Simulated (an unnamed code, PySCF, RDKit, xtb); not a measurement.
# Which structure has the formula C2H6O4?

Task: start from the formula C2H6O4, draw up candidate structures, narrow them down in stages, and characterise the one that lies lowest at 298.15 K.

The funnel: GFN2-xTB relaxations, single points with a density functional, relaxations at PBE0-D3(BJ)/def2-SVP, harmonic vibrations, and a last energy at a higher level. All values are calculated.

4 further runs of the same task are left out: 4 set aside as unsound or not needed.

## Step 1: Possible bonding patterns

All bonding patterns within simple valence rules are listed by program: one Lewis structure each, at most two rings and one unusual centre or charged pair. O–O, O–halogen and N–halogen bonds and N–N–N chains are not drawn. That gives 4 candidates.

```tsv
label	SMILES	spin
c542	OCC(O)(O)O	singlet
c579	OC(O)C(O)O	singlet
c863	COC(O)(O)O	singlet
c985	OCOC(O)O	singlet
```

Candidates are built by distance geometry, with a force field where one applies, in up to four conformers (letters a to d).

## Step 2: Search with GFN2-xTB

All 9 starts are relaxed the same way. One of them, c985a (enumerated, embedded by distance geometry and MMFF94), in full:

File start.xyz:

```xyz
12
c985a
C     -1.429729     0.268753     0.261982
C      0.882114     0.363362    -0.229954
O     -1.430478    -0.551793     1.343348
O     -0.281254     1.101822     0.239768
O      2.006977     1.150812     0.035502
O      0.853023     0.250226    -1.620532
H     -1.703867    -0.030430     2.086229
H     -1.475681    -0.351147    -0.688219
H     -2.264465     0.938445     0.258971
H      0.980116    -0.597807     0.246421
H      1.607578     1.999071     0.378127
H      1.627480     0.785813    -1.891598
```

The run is started by

```
$ xtb start.xyz --gfn 2 --opt
```

The program printed, shortened:

```text
* xtb version 6.7.1
[...]
          :  # basis functions                  30          :
[...]
          :  # electrons                        38          :
[...]
          :  Hamiltonian                  GFN2-xTB          :
[...]
          :  net charge                          0          :
          :  unpaired electrons                  0          :
[...]
   *** convergence criteria satisfied after 10 iterations ***
[...]
   *** GEOMETRY OPTIMIZATION CONVERGED AFTER 24 ITERATIONS ***
[...]
   *** convergence criteria satisfied after 3 iterations ***
[...]
         ::                     SUMMARY                     ::
         :::::::::::::::::::::::::::::::::::::::::::::::::::::
         :: total energy             -23.607263006831 Eh    ::
         :: gradient norm              0.000630166411 Eh/a0 ::
         :: HOMO-LUMO gap             12.723314061011 eV    ::
         ::.................................................::
         :: SCC energy               -23.744642441292 Eh    ::
         :: -> isotropic ES            0.095130150827 Eh    ::
         :: -> anisotropic ES         -0.004649542282 Eh    ::
         :: -> anisotropic XC         -0.008936925031 Eh    ::
         :: -> dispersion             -0.005603883998 Eh    ::
         :: repulsion energy           0.137379434461 Eh    ::
         :: add. restraining           0.000000000000 Eh    ::
         :: total charge              -0.000000000000 e     ::
         :::::::::::::::::::::::::::::::::::::::::::::::::::::
[...]
        19        2.0000           -0.4419114             -12.0250 (HOMO)
        20                          0.0256618               0.6983 (LUMO)
[...]
     #   Z          covCN         q      C6AA      α(0)
     1   6 C        3.574     0.217    17.858     6.143
     2   6 C        3.504     0.380    16.277     5.979
     3   8 O        1.657    -0.434    21.510     6.261
     4   8 O        1.701    -0.374    20.331     6.088
     5   8 O        1.658    -0.434    21.513     6.261
     6   8 O        1.657    -0.450    21.845     6.309
     7   1 H        0.805     0.310     0.690     1.305
     8   1 H        0.924     0.054     2.267     2.355
     9   1 H        0.923     0.041     2.430     2.438
    10   1 H        0.924     0.059     2.208     2.324
    11   1 H        0.805     0.318     0.669     1.285
    12   1 H        0.805     0.311     0.689     1.304
[...]
     #   Z sym  total        # sym  WBO       # sym  WBO       # sym  WBO
 ---------------------------------------------------------------------------
     1   6 C    3.924 --     3 O    1.020     4 O    0.963     8 H    0.962
                             9 H    0.959
     2   6 C    3.916 --     5 O    1.015     6 O    0.998    10 H    0.942
                             4 O    0.940
     3   8 O    1.988 --     1 C    1.020     7 H    0.887
     4   8 O    2.070 --     1 C    0.963     2 C    0.940
     5   8 O    1.998 --     2 C    1.015    11 H    0.877
     6   8 O    1.992 --     2 C    0.998    12 H    0.882
     7   1 H    0.904 --     3 O    0.887
     8   1 H    0.997 --     1 C    0.962
     9   1 H    0.998 --     1 C    0.959
    10   1 H    0.996 --     2 C    0.942
    11   1 H    0.899 --     5 O    0.877
[...]
molecular dipole:
                 x           y           z       tot (Debye)
 q only:       -0.326       0.807      -0.081
   full:       -0.451       1.188      -0.120       3.245
molecular quadrupole (traceless):
[...]
          | TOTAL ENERGY              -23.607263006831 Eh   |
          | GRADIENT NORM               0.000630166411 Eh/α |
          | HOMO-LUMO GAP              12.723314061011 eV   |
           -------------------------------------------------
[...]
```

## Step 3: What the search left

9 of the 9 relaxations converged. 9 distinct structures remain:

```tsv
label	start	SMILES after	spin	energy (kcal/mol)
c863a	drawn	COC(O)(O)O	singlet	0.0
c542a	drawn	OCC(O)(O)O	singlet	9.6
c985a	drawn	OCOC(O)O	singlet	11.4
c985d	drawn	OCOC(O)O	singlet	13.1
c985c	drawn	OCOC(O)O	singlet	13.4
c985b	drawn	OCOC(O)O	singlet	14.6
c579b	drawn	OC(O)C(O)O	singlet	17.4
c579c	drawn	OC(O)C(O)O	singlet	18.6
c579a	drawn	OC(O)C(O)O	singlet	18.7
```

## Step 4: Screening with a density functional

A choice of the minima (the low ones first, few conformers of a pattern, up to a cap) and the lowest that fell apart get a single point at r2SCAN-D4/def2-SVP on the tight-binding geometry, and one at HF/STO-3G for comparison. The lowest singlets are also tried as triplets at the same geometry (label ending in t). Within 25 kcal/mol but not screened, among others: c985c, c985b, c579a. The first, c863a:

File input.yaml:

```yaml
crystal:
  periodic: [false, false, false]
  atoms:
    - {symbol: C, position_ang: [-4.023168, 1.082275, 1.160020]}
    - {symbol: C, position_ang: [-1.927249, 1.025437, 0.065403]}
    - {symbol: O, position_ang: [-3.232865, 0.569465, 0.097107]}
    - {symbol: O, position_ang: [-1.192994, 0.645107, 1.169101]}
    - {symbol: O, position_ang: [-1.918988, 2.402425, 0.003161]}
    - {symbol: O, position_ang: [-1.340218, 0.449861, -1.045312]}
    - {symbol: H, position_ang: [-4.202558, 2.149857, 1.020812]}
    - {symbol: H, position_ang: [-3.527968, 0.914337, 2.119225]}
    - {symbol: H, position_ang: [-4.958918, 0.531251, 1.116164]}
    - {symbol: H, position_ang: [-0.948954, -0.282736, 1.072781]}
    - {symbol: H, position_ang: [-1.069806, 2.718531, 0.332870]}
    - {symbol: H, position_ang: [-1.926946, 0.560013, -1.801708]}
basis:
  gaussian: {orbitals: def2-SVP}
scf: {lower_state_search: "off"}
hamiltonian: {xc: r2scan, dispersion: d4}
```

The run is started by

```
$ dft run input.yaml --threads 2 --pin off --max-ram 4350MiB --events-out events.jsonl --progress --plain --runs-dir runs
```

The program printed, shortened:

```text
Warning: RAYON_NUM_THREADS=2 ignored (pool sized by the plan → 2); use --threads N
Functional definition: r2SCAN
  name "r2SCAN"
[...]
1236 factors; their error is unknown
[...]
mean field -10346.92510413 eV, -380.2424841790 hartree, gradient 9.0e-7 eV, S^2 0.000000; 0 other end points of the search recorded, 0 dependent functions left out
reference -10346.92511334 eV, -380.2424845173 hartree; 25, 25 occupied and 89, 89 virtual orbitals, 1236 factors
Total energy: -10346.97884146 eV, -380.2444589896 hartree
Checks for a lower state left out: stability, starts, cluster_reference, orbital_swaps, neighbouring_geometries, increment
```

Run time: 3.6 s. Hardware: 2 threads of Intel Xeon at 2.50GHz (Skylake/Cascade Lake), shared host; peak memory 0.15 GiB.

Relative energies in kcal/mol, each column from its lowest structure that stays in one piece:

```tsv
label	SMILES	spin	GFN2-xTB	HF/STO-3G	r2SCAN-D4/def2-SVP
c863a	COC(O)(O)O	singlet	0.0	0.0	0.0
c542a	OCC(O)(O)O	singlet	9.6	12.6	2.8
c579b	OC(O)C(O)O	singlet	17.4	19.6	7.3
c985d	OCOC(O)O	singlet	13.1	11.3	10.5
c985a	OCOC(O)O	singlet	11.4	11.4	11.9
c579c	OC(O)C(O)O	singlet	18.6	22.1	13.3
c542at	OCC(O)(O)O	triplet	–	–	171.5
c579bt	OC(O)C(O)O	triplet	–	–	177.0
c863at	COC(O)(O)O	triplet	–	–	182.4
```

## Step 5: Third filter: density-functional geometries

6 candidates are relaxed at PBE0-D3(BJ)/def2-SVP (chosen among the lowest in one piece). The first, c863a:

input.yaml: that of step 4 with these lines changed.

```diff
@@ -16,4 +16,10 @@
 basis:
-  gaussian: {orbitals: def2-SVP}
-scf: {lower_state_search: "off"}
-hamiltonian: {xc: r2scan, dispersion: d4}
+  gaussian:
+    orbitals: def2-SVP
+hamiltonian:
+  xc: {name: PBE0}
+  dispersion: d3bj
+scf:
+  lower_state_search: "off"
+relax:
+  f_tol: 0.003
```

The run is started by

```
$ dft run input.yaml --threads 2 --pin off --max-ram 4350MiB --events-out events.jsonl --progress --plain --runs-dir runs
```

The program printed, shortened:

```text
Warning: RAYON_NUM_THREADS=2 ignored (pool sized by the plan → 2); use --threads N
[...]
Functional definition: PBE0
  name "PBE0"
[...]
1233 factors; integrals over basis functions are off by at most 3.5e-4 eV
[...]
mean field -10341.24467429 eV, -380.0337322328 hartree, gradient 4.9e-6 eV, S^2 0.000000; 0 other end points of the search recorded, 0 dependent functions left out
[...]
reference -10341.24469764 eV, -380.0337330910 hartree; 25, 25 occupied and 89, 89 virtual orbitals, 1233 factors
relax step   1: F+E_penalty+E_count = -10341.41788930 eV  Δ(F+E_penalty+E_count) = +0.000e0 eV  max|allowed force component| = 6.545e-1 eV/Å  Δτ_max = 0.0000 Å  (15 SCF iters, accepted)
[...]
relax step   3: F+E_penalty+E_count = -10341.44562979 eV  Δ(F+E_penalty+E_count) = -6.693e-3 eV  max|allowed force component| = 6.746e-2 eV/Å  Δτ_max = 0.0296 Å  (20 SCF iters, accepted)
[...]
Atom 3 at    -1.183803     0.649329     1.179981 Å, force    -0.000872    -0.000276    -0.000083 eV/Å
Atom 4 at    -1.929044     2.416656     0.054301 Å, force    -0.000515    -0.000665    -0.000843 eV/Å
Atom 5 at    -1.319450     0.476457    -1.032493 Å, force     0.000603     0.000430     0.000503 eV/Å
Atom 6 at    -4.208932     2.156091     1.044316 Å, force     0.000274    -0.000484     0.000224 eV/Å
Atom 7 at    -3.547775     0.879983     2.115355 Å, force     0.000798    -0.000682     0.001242 eV/Å
Atom 8 at    -4.974084     0.531395     1.085684 Å, force    -0.000522     0.000340    -0.000301 eV/Å
Atom 9 at    -0.944362    -0.274722     1.039202 Å, force     0.000765    -0.000645     0.000218 eV/Å
Atom 10 at    -1.034627     2.710138     0.263158 Å, force     0.000457     0.000307     0.000563 eV/Å
Atom 11 at    -1.972544     0.509021    -1.742227 Å, force    -0.000230    -0.000776    -0.000186 eV/Å
Dipole moment:    -0.006370    -0.077040     0.031910 e Å
Checks for a lower state left out: stability, starts, cluster_reference, orbital_swaps, neighbouring_geometries, increment
```

It took 51 s on 2 threads of Intel Xeon at 2.50GHz (Skylake/Cascade Lake), shared host; peak memory 0.24 GiB.

Energy change by step (eV): 0.0000, -0.0210, -0.0277, -0.0290, -0.0290, -0.0267, -0.0306, -0.0305, -0.0306.

After the run. Bond lengths: C1–O3 1.408 Å, C2–O3 1.380 Å, C2–O4 1.380 Å, C2–O5 1.376 Å, C2–O6 1.379 Å, C1–H7 1.101 Å, C1–H8 1.102 Å, C1–H9 1.098 Å, O4–H10 0.965 Å, O5–H11 0.964 Å, O6–H12 0.965 Å. Some angles: C1–O3–C2 115.8°, O3–C2–O4 113.8°, O3–C2–O5 108.2°, O3–C2–O6 106.4°, O4–C2–O5 107.6°, O4–C2–O6 107.4°, O5–C2–O6 113.7°, O3–C1–H7 111.5°, O3–C1–H8 110.9°, O3–C1–H9 106.8°.

## Step 6: After refinement

```tsv
label	spin	r2SCAN-D4/def2-SVP (kcal/mol)	PBE0-D3(BJ)/def2-SVP, relaxed (kcal/mol)	time
c863a	singlet	0.0	0.0	51 s
c542a	singlet	2.8	0.9	1.8 min
c579b	singlet	7.3	6.3	49 s
c985d	singlet	10.5	9.8	44 s
c985a	singlet	11.9	10.4	85 s
c579c	singlet	13.3	10.6	52 s
```

c863a: Bond lengths: C1–O3 1.408 Å, C2–O3 1.380 Å, C2–O4 1.380 Å, C2–O5 1.376 Å, C2–O6 1.379 Å, C1–H7 1.101 Å, C1–H8 1.102 Å, C1–H9 1.098 Å, O4–H10 0.965 Å, O5–H11 0.964 Å, O6–H12 0.965 Å. Some angles: C1–O3–C2 115.8°, O3–C2–O4 113.8°, O3–C2–O5 108.2°, O3–C2–O6 106.4°, O4–C2–O5 107.6°, O4–C2–O6 107.4°, O5–C2–O6 113.7°, O3–C1–H7 111.5°, O3–C1–H8 110.9°, O3–C1–H9 106.8°.

c542a: Bond lengths: C1–C2 1.524 Å, C1–O3 1.405 Å, C2–O4 1.382 Å, C2–O5 1.391 Å, C2–O6 1.386 Å, O3–H7 0.966 Å, C1–H8 1.104 Å, C1–H9 1.100 Å, O4–H10 0.964 Å, O5–H11 0.970 Å, O6–H12 0.966 Å. Some angles: C1–C2–O4 113.2°, C1–C2–O5 109.6°, C1–C2–O6 105.5°, O4–C2–O5 107.6°, O4–C2–O6 109.2°, O5–C2–O6 111.8°, C2–C1–O3 109.4°, C2–C1–H8 109.1°, C2–C1–H9 108.8°, O3–C1–H8 113.2°.

c579b: Bond lengths: C1–C2 1.530 Å, C1–O3 1.393 Å, C1–O4 1.395 Å, C2–O5 1.370 Å, C2–O6 1.409 Å, O3–H7 0.972 Å, C1–H8 1.105 Å, O4–H9 0.964 Å, C2–H10 1.105 Å, O5–H11 0.968 Å, O6–H12 0.968 Å. Some angles: C1–C2–O5 110.7°, C1–C2–O6 106.8°, O5–C2–O6 109.7°, C2–C1–O3 108.5°, C2–C1–O4 106.3°, O3–C1–O4 112.3°, C1–C2–H10 110.7°, O5–C2–H10 107.7°, O6–C2–H10 111.2°, C2–C1–H8 111.0°.

c985d: Bond lengths: C1–O3 1.393 Å, C1–O4 1.407 Å, C2–O4 1.380 Å, C2–O5 1.378 Å, C2–O6 1.408 Å, O3–H7 0.968 Å, C1–H8 1.098 Å, C1–H9 1.105 Å, C2–H10 1.103 Å, O5–H11 0.971 Å, O6–H12 0.964 Å. Some angles: O3–C1–O4 113.1°, C1–O4–C2 116.1°, O4–C2–O5 112.6°, O4–C2–O6 108.0°, O5–C2–O6 111.2°, C1–O3–H7 105.3°, O3–C1–H8 108.3°, O3–C1–H9 110.6°, O4–C1–H8 105.4°, O4–C1–H9 109.6°.

## Step 7: Vibrations and thermal terms

The lowest few in one piece go on as finalists (c985d, c985a, c579c drop out). Harmonic vibrations at PBE0-D3(BJ)/def2-SVP test each finalist and give the zero-point energy and the thermal terms. The first, c863a:

File input.yaml:

```yaml
crystal:
  periodic: [false, false, false]
  atoms:
    - {symbol: C, position_ang: [-4.022108, 1.075138, 1.139589]}
    - {symbol: C, position_ang: [-1.913791, 1.040715, 0.076149]}
    - {symbol: O, position_ang: [-3.220112, 0.595621, 0.086610]}
    - {symbol: O, position_ang: [-1.183803, 0.649329, 1.179981]}
    - {symbol: O, position_ang: [-1.929044, 2.416656, 0.054301]}
    - {symbol: O, position_ang: [-1.319450, 0.476457, -1.032493]}
    - {symbol: H, position_ang: [-4.208932, 2.156091, 1.044316]}
    - {symbol: H, position_ang: [-3.547775, 0.879983, 2.115355]}
    - {symbol: H, position_ang: [-4.974084, 0.531395, 1.085684]}
    - {symbol: H, position_ang: [-0.944362, -0.274722, 1.039202]}
    - {symbol: H, position_ang: [-1.034627, 2.710138, 0.263158]}
    - {symbol: H, position_ang: [-1.972544, 0.509021, -1.742227]}
basis:
  gaussian: {orbitals: def2-SVP}
hamiltonian: {xc: {name: PBE0}, dispersion: d3bj}
scf: {lower_state_search: off}
phonons: {}
```

The run is started by

```
$ dft run input.yaml --threads 2 --pin off --max-ram 4350MiB --events-out events.jsonl --progress --plain --runs-dir runs
```

The program printed, shortened:

```text
Warning: RAYON_NUM_THREADS=2 ignored (pool sized by the plan → 2); use --threads N
Functional definition: PBE0
  name "PBE0"
[...]
1232 factors; integrals over basis functions are off by at most 3.7e-4 eV
[...]
mean field -10341.27506682 eV, -380.0348491378 hartree, gradient 4.3e-6 eV, S^2 0.000000; 0 other end points of the search recorded, 0 dependent functions left out
[...]
reference -10341.27509001 eV, -380.0348499899 hartree; 25, 25 occupied and 89, 89 virtual orbitals, 1232 factors
[...]
1232 factors; integrals over basis functions are off by at most 3.7e-4 eV
mean field -10341.27486364 eV, -380.0348416711 hartree, gradient 8.6e-7 eV, S^2 0.000000; 0 other end points of the search recorded, 0 dependent functions left out
[...]
reference -10341.27488682 eV, -380.0348425229 hartree; 25, 25 occupied and 89, 89 virtual orbitals, 1232 factors
[...]
Atom 6 at    -4.208932     2.156091     1.044316 Å, force     0.000252    -0.000459     0.000200 eV/Å
Atom 7 at    -3.547775     0.879983     2.115355 Å, force     0.000824    -0.000672     0.001200 eV/Å
Atom 8 at    -4.974084     0.531395     1.085684 Å, force    -0.000526     0.000348    -0.000318 eV/Å
Atom 9 at    -0.944362    -0.274722     1.039202 Å, force     0.000725    -0.000642     0.000217 eV/Å
Atom 10 at    -1.034627     2.710138     0.263158 Å, force     0.000477     0.000440     0.000581 eV/Å
Atom 11 at    -1.972544     0.509021    -1.742227 Å, force    -0.000322    -0.000683     0.000001 eV/Å
Dipole moment:    -0.006371    -0.077040     0.031910 e Å
Vibrations: 113.47 177.91 261.40 291.84 320.54 354.32 472.42 510.18 575.02 620.41 675.54 881.34 1031.30 1120.87 1165.73 1179.78 1202.43 1220.92 1299.23 1401.89 1410.38 1458.76 1483.12 1492.75 3050.51 3141.75 3180.41 3876.07 3878.05 3887.59 cm⁻¹, zero-point energy 2.587300 eV
Checks for a lower state left out: stability, starts, cluster_reference, orbital_swaps, neighbouring_geometries, increment
```

It took 5.9 min on 2 threads of Intel Xeon at 2.50GHz (Skylake/Cascade Lake), shared host; peak memory 0.24 GiB.

## Step 8: Thermal terms of the finalists

At 298.15 K and 1 atm, ideal gas, rigid rotor and harmonic oscillator:

```tsv
label	SMILES	spin	point group	lowest mode (cm⁻¹)	zero-point (kcal/mol)	G − E (kcal/mol)
c863a	COC(O)(O)O	singlet	C1	113	59.7	40.3
c542a	OCC(O)(O)O	singlet	C1	140	60.3	41.2
c579b	OC(O)C(O)O	singlet	C1	134	61.0	42.0
```

Chiral structures get −RT ln 2 for their mirror image.

## Step 9: The final energy

Single points at CCSD(T)/def2-SVP + MP2/def2-TZVPP - MP2/def2-SVP on the refined geometries decide the order.

c863a, CCSD(T)/def2-SVP:

File input.yaml:

```yaml
crystal:
  periodic: [false, false, false]
  atoms:
    - symbol: C
      position_ang: [-4.022108, 1.075138, 1.139589]
    - symbol: C
      position_ang: [-1.913791, 1.040715, 0.076149]
    - symbol: O
      position_ang: [-3.220112, 0.595621, 0.086610]
    - symbol: O
      position_ang: [-1.183803, 0.649329, 1.179981]
    - symbol: O
      position_ang: [-1.929044, 2.416656, 0.054301]
    - symbol: O
      position_ang: [-1.319450, 0.476457, -1.032493]
    - symbol: H
      position_ang: [-4.208932, 2.156091, 1.044316]
    - symbol: H
      position_ang: [-3.547775, 0.879983, 2.115355]
    - symbol: H
      position_ang: [-4.974084, 0.531395, 1.085684]
    - symbol: H
      position_ang: [-0.944362, -0.274722, 1.039202]
    - symbol: H
      position_ang: [-1.034627, 2.710138, 0.263158]
    - symbol: H
      position_ang: [-1.972544, 0.509021, -1.742227]
basis:
  gaussian: {orbitals: def2-SVP}
correlation: {method: ccsd_t, frozen_orbitals: {O: 1, H: 0, C: 1}}
```

The run is started by

```
$ dft run input.yaml --threads 2 --pin off --max-ram 4350MiB --events-out events.jsonl --progress --plain --runs-dir runs
```

The program printed, shortened:

```text
Warning: RAYON_NUM_THREADS=2 ignored (pool sized by the plan → 2); use --threads N
Functional definition: HF
  name "HF"
[...]
1120 factors; integrals over basis functions are off by at most 1.3e-3 eV
[...]
mean field -10296.80504734 eV, -378.4006060645 hartree, gradient 2.0e-6 eV, S^2 0.000000; 0 other end points of the search recorded, 0 dependent functions left out
6 core orbitals not correlated: weight in the atoms' cores, before any rotation towards them, 1.000 or more for the frozen orbitals, at most 0.000 for the correlated occupied ones
reference -10296.80504734 eV, -378.4006060645 hartree; 19, 19 occupied and 89, 89 virtual orbitals, 1120 factors
second order -27.58529200 eV of doubles, -0.00000000 eV of singles
cycle   1  -27.89990953 eV  change   -3.1e-1 eV  update   1.0e-1
[...]
cycle   9  -28.63786993 eV  change    2.2e-6 eV  update   9.6e-6
perturbative correction -0.70187541 eV, -0.0257934454 hartree
Total energy: -10326.14479268 eV, -379.4788218185 hartree
```

It took 32 s on 2 threads of Intel Xeon at 2.50GHz (Skylake/Cascade Lake), shared host; peak memory 0.7 GiB.

## Step 10: c863a at MP2/def2-TZVPP

File input.yaml:

```yaml
crystal:
  periodic: [false, false, false]
  atoms:
    - {symbol: C, position_ang: [-4.022108, 1.075138, 1.139589]}
    - {symbol: C, position_ang: [-1.913791, 1.040715, 0.076149]}
    - {symbol: O, position_ang: [-3.220112, 0.595621, 0.086610]}
    - {symbol: O, position_ang: [-1.183803, 0.649329, 1.179981]}
    - {symbol: O, position_ang: [-1.929044, 2.416656, 0.054301]}
    - {symbol: O, position_ang: [-1.319450, 0.476457, -1.032493]}
    - {symbol: H, position_ang: [-4.208932, 2.156091, 1.044316]}
    - {symbol: H, position_ang: [-3.547775, 0.879983, 2.115355]}
    - {symbol: H, position_ang: [-4.974084, 0.531395, 1.085684]}
    - {symbol: H, position_ang: [-0.944362, -0.274722, 1.039202]}
    - {symbol: H, position_ang: [-1.034627, 2.710138, 0.263158]}
    - {symbol: H, position_ang: [-1.972544, 0.509021, -1.742227]}
basis:
  gaussian:
    orbitals: def2-TZVPP
total_charge: 0
correlation:
  method: mp2
  frozen_orbitals: {O: 1, H: 0, C: 1}
```

The run is started by

```
$ dft run input.yaml --threads 2 --pin off --max-ram 4350MiB --events-out events.jsonl --progress --plain --runs-dir runs
```

The program printed:

```text
Warning: RAYON_NUM_THREADS=2 ignored (pool sized by the plan → 2); use --threads N
Functional definition: HF
  name "HF"
  exchange = exact_x
  correlation = 0
1691 factors; integrals over basis functions are off by at most 1.1e-3 eV
mean field evaluation 1: about -10303.4696 eV, gradient 5.4e1 eV
mean field evaluation 2: about -10303.8470 eV, gradient 5.5e1 eV
mean field evaluation 4: about -10309.1459 eV, gradient 3.9e0 eV
mean field evaluation 8: about -10309.2047 eV, gradient 2.4e-1 eV
mean field -10309.20488949 eV, -378.8562918588 hartree, gradient 1.4e-6 eV, S^2 0.000000; 0 other end points of the search recorded, 0 dependent functions left out
6 core orbitals not correlated: weight in the atoms' cores, before any rotation towards them, 1.000 or more for the frozen orbitals, at most 0.000 for the correlated occupied ones
reference -10309.20488949 eV, -378.8562918588 hartree; 19, 19 occupied and 245, 245 virtual orbitals, 1691 factors
second order -35.12561549 eV of doubles, -0.00000000 eV of singles
Total energy: -10344.33050499 eV, -380.1471344192 hartree
```

Run time: 15 s. Hardware: 2 threads of Intel Xeon at 2.50GHz (Skylake/Cascade Lake), shared host; peak memory 0.75 GiB.

[end of part 1 of 2]
